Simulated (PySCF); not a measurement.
These compounds are isomers of formula C₄H₅NO.

A. `InChI=1S/C4H5NO/c5-4-1-2-6-3-4/h1-3H,5H2`
B. 2-Methyloxazole
C. `C1(NC=O)C=C1`

Spectrum 1. 1H NMR (400 MHz, computed): δ 7.24 (t, J = 2.0 Hz, 1H), 7.17 (d, J = 1.7 Hz, 1H), 6.22 (d, J = 2.3 Hz, 1H), 2.78 (br s, 2H). 13C{1H} NMR (computed): δ 146.8 (CH), 141.8 (C), 128.0 (CH), 109.7 (CH).

Spectrum 2. 1H NMR (400 MHz, computed): δ 8.23 (d, J = 1.8 Hz, 1H), 7.66 (d, J = 1.8 Hz, 2H), 4.42 (dt, J = 10.6, 1.8 Hz, 1H), 3.60 (br, 1H). 13C{1H} NMR (computed): δ 160.8 (CH), 127.1 (CH), 26.2 (CH).

Spectrum 3. 1H NMR (400 MHz, computed): δ 7.67 (d, J = 1.2 Hz, 1H), 7.26 (d, J = 1.2 Hz, 1H), 2.60 (s, 3H). 13C{1H} NMR (computed): δ 166.0 (C), 144.3 (CH), 135.1 (CH), 16.5 (CH3).

- σ from GIAO-PBE0/pcSseg-1
- couplings computed with B3LYP/pcJ-1 (spin–dipole term left out of most H,H and C,H couplings)
- structure optimised with GFN2-xTB
- program: PySCF 2.14.0 with density-fitted response routines
- non-relativistic Hamiltonian, in vacuum, a single conformation, one averaged value for each set of equivalent atoms

Shifts are taken against calculated references (same method and geometry level): 1H (σref 31.72) and 13C (σref 186.93) against TMS. Multiplet labels drop J under 1 Hz and among equivalent protons, and merge close values. Unscaled 3J(H,H) run several per cent high. Vicinal couplings that depend on rotamer populations or ring flexing (ring, CH–CH, X–H and H–F types) are those of the one conformer. Acid and N–H amide carbonyl carbons lie up to 10 ppm further downfield in solution (hydrogen bonding). Shifts are as computed. Against solution values, carbons near 30 ppm lie about +3 ppm off and those near 130 ppm about +5 ppm. Of 1211 compounds with measured shifts, 218 miss one by over three times the rms of a fit or turn the order of signals round; such compounds aren't used in these exercises. OH and NH positions are gas-phase values without hydrogen bonding to other molecules.

Problem. Which spectrum belongs to which compound?

Solution. 1–A, 2–C, 3–B.

- Spectrum 1 (A): 4 13C signals; δC 141.8 is an aromatic carbon bearing nitrogen; δC 109.7 is an aromatic CH.
- Spectrum 2 (C): 3 13C signals; δC 160.8 is an amide carbonyl carbon; δC 127.1 is an alkene CH.
- Spectrum 3 (B): 4 13C signals; δC 16.5 is a methyl carbon on an aromatic ring; δH 7.67 is the hydrogen on an aromatic CH next to the ring oxygen.

Wall times with 11 atoms in the input: PBE0/pcSseg-1 NMR shielding (3 runs), 11 to 13 s each; B3LYP/pcJ-1 indirect spin-spin coupling (3 runs), 22 to 23 s each. They ran on one thread of Intel Xeon Platinum 8375C (where recorded). The times give a sense of scale, and aren't a controlled comparison. Some hosts were shared with other jobs.
